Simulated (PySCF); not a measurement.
## PySCF run on F2⁻

File input.py (PySCF 2.14):

```python
from pyscf import gto, scf, cc

mol = gto.M(
    atom='F 0 0 0; F 0 0 1.529',
    basis='6-31g',
    charge=-1,
    spin=1,
    symmetry=True,
    verbose=4,
)
mf = scf.UHF(mol)
mf.kernel()
mycc = cc.CCSD(mf, frozen=2)
mycc.kernel()
e = mycc.eaccsd(nroots=3)[0]
print('roots (eV) =', (e*27.211386).round(3))
mf.dip_moment()
print('orbital energies (hartree):', [e[max(0, n-3):n+3].round(4) for e, n in zip(mf.mo_energy, mol.nelec)])
```

```bash
$ OMP_NUM_THREADS=1 python input.py
```

The log (some set-up lines and the per-cycle HOMO/LUMO lines with their warnings removed):

```
PySCF version 2.14.0

[INPUT] Symbol           X                Y                Z      unit          X                Y                Z       unit  Magmom
[INPUT]  1 F      0.000000000000   0.000000000000   0.000000000000 AA    0.000000000000   0.000000000000   0.000000000000 Bohr   0.0
[INPUT]  2 F      0.000000000000   0.000000000000   1.529000000000 AA    0.000000000000   0.000000000000   2.889391244460 Bohr   0.0

nuclear repulsion = 28.0335867132243
point group symmetry = Dooh
symmetry origin: [0.         0.         1.44469562]
symmetry axis x: [1. 0. 0.]
symmetry axis y: [0. 1. 0.]
symmetry axis z: [0. 0. 1.]
num. orbitals of irrep A1g = 5
num. orbitals of irrep E1gx = 2
num. orbitals of irrep E1gy = 2
num. orbitals of irrep A1u = 5
num. orbitals of irrep E1uy = 2
num. orbitals of irrep E1ux = 2
number of shells = 10
number of NR pGTOs = 44
number of NR cGTOs = 18
basis = 6-31g
ecp = {}

******** <class 'pyscf.scf.uhf_symm.SymAdaptedUHF'> ********
method = SymAdaptedUHF
initial guess = minao
damping factor = 0
level_shift factor = 0
DIIS = <class 'pyscf.scf.diis.CDIIS'>
SCF conv_tol = 1e-09
SCF max_cycles = 50
number electrons alpha = 10  beta = 9
Freeze 0 electrons in irreps []
    19 free electrons in irreps A1g E1gx E1gy A1u E1uy E1ux
init E= -198.30361297816

cycle= 1 E= -198.645463584584  delta_E= -0.342  |g|= 0.377  |ddm|= 0.914
cycle= 2 E= -198.684013736455  delta_E= -0.0386  |g|= 0.162  |ddm|= 0.299
cycle= 3 E= -198.691884240752  delta_E= -0.00787  |g|= 0.025  |ddm|= 0.107
cycle= 4 E= -198.692279064107  delta_E= -0.000395  |g|= 0.00498  |ddm|= 0.0311
cycle= 5 E= -198.692300023758  delta_E= -2.1e-05  |g|= 0.00125  |ddm|= 0.00664
cycle= 6 E= -198.692301374578  delta_E= -1.35e-06  |g|= 0.000138  |ddm|= 0.00191
cycle= 7 E= -198.692301389393  delta_E= -1.48e-08  |g|= 1.36e-05  |ddm|= 0.000197
cycle= 8 E= -198.692301389524  delta_E= -1.32e-10  |g|= 1.56e-06  |ddm|= 1.53e-05
Extra cycle  E= -198.692301389526  delta_E= -1.51e-12  |g|= 5.9e-07  |ddm|= 1.08e-06
converged SCF energy = -198.692301389526  <S^2> = 0.76009346  2S+1 = 2.0100681

******** <class 'pyscf.cc.uccsd.UCCSD'> ********
CC2 = 0
CCSD nocc = (np.int64(8), np.int64(7)), nmo = (16, 16)
frozen orbitals 2
max_cycle = 50
direct = 0
conv_tol = 1e-07
conv_tol_normt = 1e-06
Init t2, MP2 energy = -0.229004680600887
Init E_corr(UCCSD) = -0.229004680601044
cycle = 1  E_corr(UCCSD) = -0.227225889695419  dE = 0.00177879091  norm(t1,t2) = 0.0366073
cycle = 2  E_corr(UCCSD) = -0.231186203916151  dE = -0.00396031422  norm(t1,t2) = 0.0103492
cycle = 3  E_corr(UCCSD) = -0.232530672306984  dE = -0.00134446839  norm(t1,t2) = 0.0041187
cycle = 4  E_corr(UCCSD) = -0.232688848452912  dE = -0.000158176146  norm(t1,t2) = 0.000724382
cycle = 5  E_corr(UCCSD) = -0.232670862838938  dE = 1.7985614e-05  norm(t1,t2) = 0.000250939
cycle = 6  E_corr(UCCSD) = -0.23266981503625  dE = 1.04780269e-06  norm(t1,t2) = 4.17909e-05
cycle = 7  E_corr(UCCSD) = -0.232670779991854  dE = -9.64955604e-07  norm(t1,t2) = 1.10116e-05
cycle = 8  E_corr(UCCSD) = -0.232670704773723  dE = 7.52181313e-08  norm(t1,t2) = 2.49664e-06
cycle = 9  E_corr(UCCSD) = -0.232670724224154  dE = -1.94504307e-08  norm(t1,t2) = 5.62549e-07
UCCSD converged
E(UCCSD) = -198.92497211375  E_corr = -0.2326707242241539

******** <class 'pyscf.cc.eom_uccsd.EOMEA'> ********
max_space = 20
max_cycle = 50
conv_tol = 1e-07
partition = None
EOM-CCSD root 0 E = 0.5161905659962013  qpwt = 0.965949  conv = True
EOM-CCSD root 1 E = 1.722048886660617  qpwt = 0.944182  conv = True
EOM-CCSD root 2 E = 1.722048886660621  qpwt = 0.944182  conv = True
roots (eV) = [14.046 46.859 46.859]

WARN: System has nonzero charge -1; the dipole moment is origin-dependent.
Location of origin: [0. 0. 0.]

Dipole moment(X, Y, Z, Debye):  0.00000,  0.00000, -3.67205
orbital energies (hartree): [array([-0.2035, -0.2035, -0.1273,  1.7817,  1.7817,  1.7943]), array([-0.1636, -0.1636, -0.1611,  0.5877,  1.8015,  1.8015])]
```

In short: E(SCF) = -198.692301 Eh, 8 cycles, E(CCSD) − E(SCF) = -0.23267 Eh, ⟨S²⟩ = 0.760, attachment roots 14.046, 46.859, 46.859 eV.

Hardware: Arm Neoverse V2, 1 thread, shared host. Wall time 0.81 s.

The basis has no diffuse functions, which an anion needs. The bond length is a typed value, not an optimised one. Positive EA roots mean that the added electron is unbound. The dipole of an ion depends on the origin. No search for the lowest solution was made.
